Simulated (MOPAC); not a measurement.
**C2H4ClF (1-chloro-2-fluoroethane): PM6-ORG**

Wanted: a geometry optimisation of C2H4ClF (1-chloro-2-fluoroethane). 

Program for the calculation: MOPAC 23.2.5.

7 further runs of the same task are left out: 1 that didn't finish, 6 set aside as unsound or not needed.

**1. Starting point**

C2H4ClF has 8 atoms, charge 0, and is taken as a singlet. SMILES: `FCCCl`. All atoms were displaced at random from a relaxed shape. The run starts from this shape.

Bond lengths: F1–C2 1.365 Å, C2–C3 1.522 Å, C3–Cl4 1.778 Å, C2–H5 1.099 Å, C2–H6 1.093 Å, C3–H7 1.080 Å, C3–H8 1.062 Å. Some angles: F1–C2–C3 111.0°, C2–C3–Cl4 111.6°, F1–C2–H5 110.3°, F1–C2–H6 108.7°, C3–C2–H5 109.7°, C3–C2–H6 107.4°, C2–C3–H7 110.6°, C2–C3–H8 111.6°, Cl4–C3–H7 106.0°, Cl4–C3–H8 106.0°.

**2. A structure relaxation at PM6-ORG**

c2h4clf.mop reads:

```
PRECISE GNORM=0.02 DISP MULLIK CYCLES=300 PM6-ORG AUX(PRECISION=6) THREADS=1
PM6-ORG optimise
FCCCl
F     -1.334042 +1     0.502903 +1     1.036644 +1
C     -0.153512 +1     0.689227 +1     0.376667 +1
C      0.320970 +1    -0.605429 +1    -0.267924 +1
Cl    -0.738067 +1    -1.094313 +1    -1.609476 +1
H     -0.265548 +1     1.466625 +1    -0.391992 +1
H      0.608091 +1     0.992437 +1     1.100256 +1
H      0.291941 +1    -1.416627 +1     0.444087 +1
H      1.292181 +1    -0.500950 +1    -0.685176 +1
```

On the command line:

```sh
$ mopac c2h4clf.mop
```

c2h4clf.out:

```text
MOPAC v23.2.5
PM6-ORG CALCULATION RESULTS
[...]
 *  GNORM      - EXIT WHEN GRADIENT NORM DROPS BELOW 0.020
[...]
           Empirical Formula: C2 H4 F Cl  =     8 atoms
      MOLECULAR POINT GROUP   :   C1
[...]
 CYCLE:     1 TIME:   0.008 TIME LEFT:  2.00D  GRAD.:    46.106 HEAT: -71.79153
[...]
 CYCLE:    34 TIME:   0.000 TIME LEFT:  2.00D  GRAD.:     0.015 HEAT: -73.73877
[...]
     SCF FIELD WAS ACHIEVED
[...]
                              SUM =        -73.73877 KCAL/MOL = FINAL HEAT OF FORMATION
          TOTAL ENERGY            =      -1034.97017 EV
          ELECTRONIC ENERGY       =      -2665.29966 EV
          CORE-CORE REPULSION     =       1630.32949 EV
          COSMO AREA              =        104.04 SQUARE ANGSTROMS
          COSMO VOLUME            =         89.44 CUBIC ANGSTROMS
          GRADIENT NORM           =          0.01459          =       0.00516 PER ATOM
          IONIZATION POTENTIAL    =         11.012142 EV
          HOMO LUMO ENERGIES (EV) =        -11.012  0.356
          NO. OF FILLED LEVELS    =         13
          MOLECULAR WEIGHT        =         82.5050         POINT GROUP:  C1
[...]
                             CARTESIAN COORDINATES
   1    F       -1.314004218     0.475486694     1.010184598
   2    C       -0.137579902     0.694815464     0.353805504
   3    C        0.333081837    -0.622375581    -0.244619220
   4   Cl       -0.754598472    -1.066424466    -1.600712841
   5    H       -0.352684337     1.471724862    -0.396806930
   6    H        0.566093573     1.063829283     1.116891506
   7    H        0.281542678    -1.454056649     0.475463667
   8    H        1.345953012    -0.547175765    -0.667000443
           Empirical Formula: C2 H4 F Cl  =     8 atoms
      MOLECULAR POINT GROUP   :   C1
[...]
              NET ATOMIC CHARGES AND DIPOLE CONTRIBUTIONS
  ATOM NO.   TYPE          CHARGE      No. of ELECS.   s-Pop       p-Pop       d-Pop
    1          F          -0.253107        7.2531     1.97938     5.27373
    2          C           0.164109        3.8359     1.02718     2.80871
    3          C          -0.024209        4.0242     1.03435     2.98986
    4         Cl          -0.183525        7.1835     1.96996     5.20480     0.00877
    5          H           0.067264        0.9327     0.93274
    6          H           0.055412        0.9446     0.94459
    7          H           0.090858        0.9091     0.90914
    8          H           0.083197        0.9168     0.91680
 DIPOLE           X         Y         Z       TOTAL
 POINT-CHG.     2.813     0.887     0.600     3.010
 HYBRID        -0.067    -0.064     0.301     0.315
 SUM            2.746     0.824     0.901     3.005
[...]
 * JOB ENDED NORMALLY *
[...]
```

Run time: 0.14 s. Hardware: 1 thread of Arm Neoverse N1, shared host.

The path in brief:

```
step  energy from the first frame kept (eV)  largest force (eV/Å)
   0                                 0.0000                1.1256
   2                                -0.0340                1.4178
   4                                -0.0598                0.9227
   6                                -0.0756                0.4895
   8                                -0.0795                0.1765
  10                                -0.0829                0.0695
  12                                -0.0840                0.0369
  14                                -0.0842                0.0177
  16                                -0.0842                0.0087
  18                                -0.0843                0.0053
  20                                -0.0843                0.0044
  22                                -0.0843                0.0102
  24                                -0.0843                0.0143
  26                                -0.0844                0.0156
  28                                -0.0844                0.0051
  30                                -0.0844                0.0019
  32                                -0.0844                0.0012
  33                                -0.0844                0.0003
```

After the run. Bond lengths: F1–C2 1.365 Å, C2–C3 1.521 Å, C3–Cl4 1.794 Å, C2–H5 1.101 Å, C2–H6 1.102 Å, C3–H7 1.101 Å, C3–H8 1.100 Å. Some angles: F1–C2–C3 108.5°, C2–C3–Cl4 108.9°, F1–C2–H5 105.8°, F1–C2–H6 105.7°, C3–C2–H5 113.8°, C3–C2–H6 111.4°, C2–C3–H7 112.5°, C2–C3–H8 112.1°, Cl4–C3–H7 106.2°, Cl4–C3–H8 106.6°.

**3. Outcome**

Level: PM6-ORG.

```
               quantity           value
total energy at the end    -38.03445 Eh
          dipole moment          3.00 D
            HOMO energy       -11.01 eV
            LUMO energy         0.36 eV
          HOMO–LUMO gap        11.37 eV
      dispersion energy   -48.74 kJ/mol
      heat of formation  -73.7 kcal/mol
```

**Reading.** At the final geometry: Bond lengths: F1–C2 1.365 Å, C2–C3 1.521 Å, C3–Cl4 1.794 Å, C2–H5 1.101 Å, C2–H6 1.102 Å, C3–H7 1.101 Å, C3–H8 1.100 Å. Some angles: F1–C2–C3 108.5°, C2–C3–Cl4 108.9°, F1–C2–H5 105.8°, F1–C2–H6 105.7°, C3–C2–H5 113.8°, C3–C2–H6 111.4°, C2–C3–H7 112.5°, C2–C3–H8 112.1°, Cl4–C3–H7 106.2°, Cl4–C3–H8 106.6°. The optimisation took 33 steps and changed the energy by -0.084 eV. Mulliken charges run from -0.27 on F1 to +0.12 on C2.
